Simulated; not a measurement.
Breaking the C1–O2 bond in CH2O (SMILES C=O) (multiplicity 1 held, fragments rigid). Energies count from the point at 1.199 Å.
Geometry at that point (charge 0, multiplicity 1):
```json
[
 {"atom": "C", "x (Å)": "-0.5167", "y (Å)": "0.0983", "z (Å)": "0.0005"},
 {"atom": "O", "x (Å)": "0.6610", "y (Å)": "-0.1258", "z (Å)": "-0.0006"},
 {"atom": "H", "x (Å)": "-1.2694", "y (Å)": "-0.7141", "z (Å)": "0.0007"},
 {"atom": "H", "x (Å)": "-0.9186", "y (Å)": "1.1303", "z (Å)": "0.0013"}
]
```

R- and RO- levels are restricted; in cc, def2 and unpolarised 6-31G sets they are followed outwards from rest. U- levels take the lowest unrestricted solution at each point, which mixes spins at long bonds. Curves can end on different states.

Correlated levels freeze the cores.

Programs: an electronic-structure code (Gaussian orbitals).

Energies in kcal/mol.

```json
[
 {"R (Å)": "0.959", "R-HF/cc-pVTZ": "92.7", "U-HF/cc-pVTZ": "92.7", "U-r2SCAN/cc-pVTZ": "102.1", "R-MP2/cc-pVTZ": "107.5"},
 {"R (Å)": "1.079", "R-HF/cc-pVTZ": "13.6", "U-HF/cc-pVTZ": "13.6", "U-r2SCAN/cc-pVTZ": "19.1", "R-MP2/cc-pVTZ": "21.5"},
 {"R (Å)": "1.199", "R-HF/cc-pVTZ": "0.0", "U-HF/cc-pVTZ": "0.0", "U-r2SCAN/cc-pVTZ": "0.0", "R-MP2/cc-pVTZ": "0.0"},
 {"R (Å)": "1.319", "R-HF/cc-pVTZ": "17.5", "U-HF/cc-pVTZ": "14.2", "U-r2SCAN/cc-pVTZ": "10.7", "R-MP2/cc-pVTZ": "8.6"},
 {"R (Å)": "1.439", "R-HF/cc-pVTZ": "48.6", "U-HF/cc-pVTZ": "33.8", "U-r2SCAN/cc-pVTZ": "34.3", "R-MP2/cc-pVTZ": "30.3"},
 {"R (Å)": "1.618", "R-HF/cc-pVTZ": "101.0", "U-HF/cc-pVTZ": "64.8", "U-r2SCAN/cc-pVTZ": "74.0", "R-MP2/cc-pVTZ": "74.8"},
 {"R (Å)": "1.798", "R-HF/cc-pVTZ": "143.7", "U-HF/cc-pVTZ": "88.3", "U-r2SCAN/cc-pVTZ": "107.4", "R-MP2/cc-pVTZ": "141.3"},
 {"R (Å)": "2.098", "R-HF/cc-pVTZ": "179.9", "U-HF/cc-pVTZ": "102.0", "U-r2SCAN/cc-pVTZ": "146.6", "R-MP2/cc-pVTZ": "212.3"},
 {"R (Å)": "2.398", "R-HF/cc-pVTZ": "195.8", "U-HF/cc-pVTZ": "104.6", "U-r2SCAN/cc-pVTZ": "165.2", "R-MP2/cc-pVTZ": "242.0"},
 {"R (Å)": "2.757", "R-HF/cc-pVTZ": "204.6", "U-HF/cc-pVTZ": "105.2", "U-r2SCAN/cc-pVTZ": "174.1", "R-MP2/cc-pVTZ": "258.1"},
 {"R (Å)": "3.237", "R-HF/cc-pVTZ": "209.3", "U-HF/cc-pVTZ": "105.4", "U-r2SCAN/cc-pVTZ": "178.2", "R-MP2/cc-pVTZ": "266.1"},
 {"R (Å)": "3.836", "R-HF/cc-pVTZ": "211.4", "U-HF/cc-pVTZ": "105.5", "U-r2SCAN/cc-pVTZ": "179.6", "R-MP2/cc-pVTZ": "269.1"}
]
```

Doubts at one or more of the structures used: a restricted determinant that unrestricted orbitals would lower (R-HF/cc-pVTZ, R-MP2/cc-pVTZ); a spin-contaminated determinant (U-HF/cc-pVTZ, U-r2SCAN/cc-pVTZ).

The program is a code for electronic structure.
